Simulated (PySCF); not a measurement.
A series of derivatives of pyridine

Parent skeleton `[cH:1]1[cH:2][cH:3][n:4][cH:5][cH:6]1`; one hydrogen on atom 2 is replaced by X. Hydrogens on one atom are averaged.

- shielding tensors at PBE0/pcSseg-1 (GIAO)
- structure optimised with GFN2-xTB
- code: PySCF 2.14
- one computed conformer, relativity neglected, fast rotation and ring inversion assumed for equivalent nuclei, in vacuum

Shifts are taken against calculated references (same method and geometry level): TMS for ¹³C (σ = 186.93 ppm), ¹H (σ = 31.72 ppm); ¹⁵N (σ = 267.73 ppm) vs NH3.

Parent (X = H): C1 141.4, C2 128.5, C3 156.1, N4 361.9, C5 156.1, C6 128.5, H(C1) 7.93, H(C3) 9.00, H(C5) 9.00 ppm. Effects are Δδ = δ(X) − δ(H), positive for deshielding.

Question: Give Δδ (ppm) for X = OC2H5, NMe2, Cl, nPr, tBu, 4-pyridyl, CF3.

Answer: 
```csv
X,SMILES,C1,C2,C3,N4,C5,C6,H(C1),H(C3),H(C5)
OC2H5,CCOc1cccnc1,-10.9,+32.8,-19.8,+2.0,-8.3,+0.3,-0.43,-0.60,-0.44
NMe2,CN(C)c1cccnc1,-21.4,+18.5,-18.5,+0.8,-13.2,-0.2,-1.12,-0.76,-0.66
Cl,Clc1cccnc1,+0.9,+14.9,-0.7,+3.5,-3.0,+0.6,-0.07,-0.09,-0.21
nPr,CCCc1cccnc1,-0.5,+15.7,-0.7,+0.7,-3.0,-0.3,-0.23,-0.16,-0.18
tBu,CC(C)(C)c1cccnc1,-5.1,+22.2,-0.6,-2.3,-3.4,-0.6,-0.18,+0.17,-0.18
4-pyridyl,c1cncc(-c2ccncc2)c1,-0.4,+12.7,-1.4,+1.0,-0.1,+0.2,+0.14,+0.18,+0.09
CF3,FC(F)(F)c1cccnc1,-0.8,+4.1,-3.0,-0.1,+2.8,-0.2,+0.33,+0.33,+0.20
```

Question: Which position responds most, and to which substituents?

Answer: C2: from +4.1 ppm with CF3 to +32.8 ppm with OC2H5.

Experimental scales use liquid or dissolved standards, which lie at an offset from isolated NH3 (liquid NH3: subtract about 20 ppm). Unscaled 15N shifts of sp2 nitrogen come out 20 to 40 ppm too high even then.

Timing: 8 timed runs behind this (PBE0/pcSseg-1 NMR shielding; inputs of 11 to 23 atoms) took 8 to 60 s of wall time each (median 31 s), on one thread (processor not recorded).
